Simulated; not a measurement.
System: CF2, charge 0, multiplicity 3. This is an excited triplet: at this geometry the singlet lies 2.05 eV lower at RI-MP2/CBS(aug-cc-pVTZ,aug-cc-pVQZ)+[CCSD(T)-MP2]/aug-cc-pVTZ. 
Geometry from a B3LYP-D3(BJ)/def2-TZVP optimisation:
```
C
F 1 1.3178
F 1 1.3178 2 119.61
```
Charge 0, spin multiplicity 3.

Basis-set convergence of Hartree-Fock and MP2 correlation energies (hartree) with the program. Cores are frozen in the correlated levels unless marked. Open shells are spin-unrestricted. No spin-orbit coupling. Non-relativistic.

| basis | functions | E(HF) | E(corr, MP2) |
|---|---|---|---|
| cc-pVDZ | 42 | -236.62136 | -0.45290 |
| cc-pVTZ | 90 | -236.70275 | -0.59985 |
| cc-pVQZ | 165 | -236.72238 | -0.65403 |

Extrapolating the two largest sets (X = 3 and 4) as X^-3: E(corr) = (64·(-0.65403) - 27·(-0.59985))/37 = -0.6936 Eh, an estimate of the basis-set limit. The largest set recovers 94.3 % of it, the smallest 65.3 %.
